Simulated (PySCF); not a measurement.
PySCF input (HF/def2-TZVPD):

```python
from pyscf import gto, scf, dft

mol = gto.M(
    atom='''
    O     0.18079969    1.35809733   -0.27389077
    C     0.01481803    0.05795521    0.48622585
    H     0.27730306    1.99334323    0.43466644
    C    -1.30430824   -0.50114073   -0.00064997
    C     1.12259101   -0.83120874   -0.03526909
    H    -1.34571266   -0.63816707   -1.11781867
    H     1.09460006   -0.97005936   -1.15262913
    H    -2.14719011    0.14726524    0.26486815
    H     2.11509679   -0.43242283    0.20406769
    H    -1.49493930   -1.48572808    0.44625857
    H     1.05583988   -1.83264425    0.40987234
    ''',
    basis='def2-tzvpd',
    charge=-1,
    spin=0,
    verbose=4,
)

mf = scf.RHF(mol).density_fit(auxbasis='def2-universal-jkfit')
mf.conv_tol = 1e-9
mf.max_cycle = 100
mf.max_memory = 1500
mf.kernel()
if not mf.converged:
    mf = mf.newton()
    mf.kernel(mf.make_rdm1())
mf.analyze()
```

Output:

```
PySCF version 2.14.0

[INPUT] verbose = 4
[INPUT] num. atoms = 11
[INPUT] num. electrons = 34
[INPUT] charge = -1
[INPUT] spin (= nelec alpha-beta = 2S) = 0
[INPUT] symmetry False subgroup None
[INPUT] Mole.unit = angstrom
[INPUT] Symbol           X                Y                Z      unit          X                Y                Z       unit  Magmom
[INPUT]  1 O      0.180799690000   1.358097330000  -0.273890770000 AA    0.341661897506   2.566432004203  -0.517578543346 Bohr   0.0
[INPUT]  2 C      0.014818030000   0.057955210000   0.486225850000 AA    0.028002018406   0.109519474392   0.918833691184 Bohr   0.0
[INPUT]  3 H      0.277303060000   1.993343230000   0.434666440000 AA    0.524026836904   3.766872776956   0.821400527140 Bohr   0.0
[INPUT]  4 C     -1.304308240000  -0.501140730000  -0.000649970000 AA   -2.464785355613  -0.947018729565  -0.001228265289 Bohr   0.0
[INPUT]  5 C      1.122591010000  -0.831208740000  -0.035269090000 AA    2.121389558799  -1.570756870945  -0.066648920763 Bohr   0.0
[INPUT]  6 H     -1.345712660000  -0.638167070000  -1.117818670000 AA   -2.543028369760  -1.205960984016  -2.112371143226 Bohr   0.0
[INPUT]  7 H      1.094600060000  -0.970059360000  -1.152629130000 AA    2.068494329332  -1.833146514971  -2.178153378896 Bohr   0.0
[INPUT]  8 H     -2.147190110000   0.147265240000   0.264868150000 AA   -4.057601245275   0.278290971268   0.500528262620 Bohr   0.0
[INPUT]  9 H      2.115096790000  -0.432422830000   0.204067690000 AA    3.996953660047  -0.817160718709   0.385632044973 Bohr   0.0
[INPUT] 10 H     -1.494939300000  -1.485728080000   0.446258570000 AA   -2.825025849849  -2.807619166776   0.843306478040 Bohr   0.0
[INPUT] 11 H      1.055839880000  -1.832644250000   0.409872340000 AA    1.995248204594  -3.463195716259   0.774546468635 Bohr   0.0

nuclear repulsion = 124.592450991217
number of shells = 88
number of NR pGTOs = 288
number of NR cGTOs = 214
basis = def2-tzvpd
ecp = {}

******** <class 'pyscf.df.df_jk.DFRHF'> ********
method = DFRHF
initial guess = minao
damping factor = 0
level_shift factor = 0
DIIS = <class 'pyscf.scf.diis.CDIIS'>
diis_start_cycle = 1
diis_space = 8
diis_damp = 0
SCF conv_tol = 1e-09
SCF conv_tol_grad = None
SCF max_cycles = 100
direct_scf = False
Set gradient conv threshold to 3.16228e-05
Initial guess from minao.
******** <class 'pyscf.df.df.DF'> ********
auxbasis = def2-universal-jkfit
init E= -192.738669971327
  HOMO = -0.129695697271458  LUMO = 0.0505379176990068  gap/eV = 4.90441
cycle= 1 E= -192.418922434319  delta_E= 0.32  |g|= 0.582  |ddm|= 2.48
  HOMO = 0.014503461746056  LUMO = 0.211796872409517  gap/eV = 5.36863
cycle= 2 E= -192.480082969456  delta_E= -0.0612  |g|= 0.393  |ddm|= 2.99
  HOMO = -0.0402776162500871  LUMO = 0.208720166375919  gap/eV = 6.77557
cycle= 3 E= -192.508673986303  delta_E= -0.0286  |g|= 0.0605  |ddm|= 0.699
  HOMO = -0.0464504554485003  LUMO = 0.208514838430442  gap/eV = 6.93796
cycle= 4 E= -192.510299432392  delta_E= -0.00163  |g|= 0.0144  |ddm|= 0.578
  HOMO = -0.0428191448789725  LUMO = 0.208560175418835  gap/eV = 6.84038
cycle= 5 E= -192.510444832188  delta_E= -0.000145  |g|= 0.00684  |ddm|= 0.343
  HOMO = -0.0441959011077486  LUMO = 0.208455117349998  gap/eV = 6.87498
cycle= 6 E= -192.510474126127  delta_E= -2.93e-05  |g|= 0.00238  |ddm|= 0.131
  HOMO = -0.0436692266987109  LUMO = 0.208422529202957  gap/eV = 6.85977
[...]
cycle= 12 E= -192.510482892361  delta_E= -1.63e-10  |g|= 3.27e-06  |ddm|= 0.000484
  HOMO = -0.0437331208668077  LUMO = 0.208391485680229  gap/eV = 6.86066
Extra cycle  E= -192.510482892371  delta_E= -1.01e-11  |g|= 1.88e-06  |ddm|= 7.15e-05
converged SCF energy = -192.510482892371
**** SCF Summaries ****
Total Energy =                        -192.510482892371499
Nuclear Repulsion Energy =             124.592450991216936
One-electron Energy =                 -515.777584900154807
Two-electron Energy =                  198.674651016566401
Two-electron Coulomb Energy =          225.103128473815843
DFT Exchange-Correlation Energy =      -26.428477457249443
HOMO-LUMO gap [eV] =                     6.860659993892038
**** MO energy ****
MO #1   energy= -20.3261668836172  occ= 2
MO #2   energy= -11.0134945634766  occ= 2
MO #3   energy= -11.0134937276546  occ= 2
MO #4   energy= -10.9988390785141  occ= 2
MO #5   energy= -1.10448302938238  occ= 2
MO #6   energy= -0.811165124654654 occ= 2
MO #7   energy= -0.719730875676444 occ= 2
MO #8   energy= -0.535716446804415 occ= 2
MO #9   energy= -0.427506194078042 occ= 2
MO #10  energy= -0.387105992495565 occ= 2
MO #11  energy= -0.3676799362928   occ= 2
MO #12  energy= -0.348320103776517 occ= 2
MO #13  energy= -0.322434586298801 occ= 2
MO #14  energy= -0.291180328439722 occ= 2
MO #15  energy= -0.288596456558409 occ= 2
MO #16  energy= -0.214490609596286 occ= 2
MO #17  energy= -0.0437331208668077 occ= 2
MO #18  energy= 0.208391485680229  occ= 0
MO #19  energy= 0.225752725281227  occ= 0
MO #20  energy= 0.227687975006899  occ= 0
MO #21  energy= 0.254557769287312  occ= 0
MO #22  energy= 0.269725140119349  occ= 0
MO #23  energy= 0.28084092424549   occ= 0
MO #24  energy= 0.286709949469988  occ= 0
MO #25  energy= 0.307852510694687  occ= 0
MO #26  energy= 0.322235031887657  occ= 0
MO #27  energy= 0.340712829329592  occ= 0
MO #28  energy= 0.35431918856449   occ= 0
MO #29  energy= 0.366413189604047  occ= 0
MO #30  energy= 0.381767000042517  occ= 0
MO #31  energy= 0.384608964396066  occ= 0
MO #32  energy= 0.399112248454404  occ= 0
MO #33  energy= 0.40256619494702   occ= 0
MO #34  energy= 0.423274439147162  occ= 0
MO #35  energy= 0.457430968186083  occ= 0
MO #36  energy= 0.473858700646309  occ= 0
MO #37  energy= 0.474056219758811  occ= 0
MO #38  energy= 0.483390016278556  occ= 0
MO #39  energy= 0.484871737680295  occ= 0
MO #40  energy= 0.503640833947294  occ= 0
MO #41  energy= 0.51016317460248   occ= 0
MO #42  energy= 0.513979618157924  occ= 0
MO #43  energy= 0.525755688264933  occ= 0
MO #44  energy= 0.535619309269738  occ= 0
MO #45  energy= 0.544013690032175  occ= 0
MO #46  energy= 0.554814164818058  occ= 0
MO #47  energy= 0.559341264289605  occ= 0
MO #48  energy= 0.564295529204237  occ= 0
MO #49  energy= 0.565658840686641  occ= 0
MO #50  energy= 0.584747130579175  occ= 0
MO #51  energy= 0.590154253702082  occ= 0
MO #52  energy= 0.604752838153554  occ= 0
MO #53  energy= 0.609096100523285  occ= 0
MO #54  energy= 0.609502365601978  occ= 0
MO #55  energy= 0.629531271353362  occ= 0
MO #56  energy= 0.639371072097554  occ= 0
MO #57  energy= 0.653956196996442  occ= 0
MO #58  energy= 0.668997028823029  occ= 0
MO #59  energy= 0.676969247023599  occ= 0
MO #60  energy= 0.67895907359052   occ= 0
MO #61  energy= 0.684692559667141  occ= 0
MO #62  energy= 0.690720637859789  occ= 0
MO #63  energy= 0.70440560355627   occ= 0
MO #64  energy= 0.709490136590341  occ= 0
MO #65  energy= 0.713215229349574  occ= 0
MO #66  energy= 0.740105654731616  occ= 0
MO #67  energy= 0.742945974292139  occ= 0
MO #68  energy= 0.772515695498365  occ= 0
MO #69  energy= 0.775318223485684  occ= 0
MO #70  energy= 0.780527041651166  occ= 0
MO #71  energy= 0.79381674032645   occ= 0
MO #72  energy= 0.855770293699653  occ= 0
MO #73  energy= 0.878687921280486  occ= 0
MO #74  energy= 0.885494435341176  occ= 0
MO #75  energy= 0.917494216607993  occ= 0
MO #76  energy= 0.935214989947325  occ= 0
MO #77  energy= 0.942238327225107  occ= 0
MO #78  energy= 0.946523416584745  occ= 0
MO #79  energy= 0.977175509779684  occ= 0
MO #80  energy= 0.991248783130014  occ= 0
MO #81  energy= 0.997833724582925  occ= 0
MO #82  energy= 1.00865998465492   occ= 0
MO #83  energy= 1.01479156071742   occ= 0
MO #84  energy= 1.05266633629086   occ= 0
MO #85  energy= 1.06368233029989   occ= 0
MO #86  energy= 1.06668984156781   occ= 0
MO #87  energy= 1.08310108117822   occ= 0
MO #88  energy= 1.08840188470051   occ= 0
MO #89  energy= 1.09481649028435   occ= 0
MO #90  energy= 1.09985875761809   occ= 0
MO #91  energy= 1.10172905768759   occ= 0
MO #92  energy= 1.13848097059947   occ= 0
MO #93  energy= 1.2023686075173    occ= 0
MO #94  energy= 1.24084969668113   occ= 0
MO #95  energy= 1.2724631775487    occ= 0
MO #96  energy= 1.30534357581796   occ= 0
MO #97  energy= 1.30872961420877   occ= 0
MO #98  energy= 1.31652800125014   occ= 0
MO #99  energy= 1.39042131506719   occ= 0
MO #100 energy= 1.40623293186364   occ= 0
MO #101 energy= 1.43432617839855   occ= 0
MO #102 energy= 1.51190208526693   occ= 0
MO #103 energy= 1.56407186502673   occ= 0
MO #104 energy= 1.56412790581936   occ= 0
MO #105 energy= 1.61359517816893   occ= 0
MO #106 energy= 1.62004606085044   occ= 0
MO #107 energy= 1.66530251405351   occ= 0
```
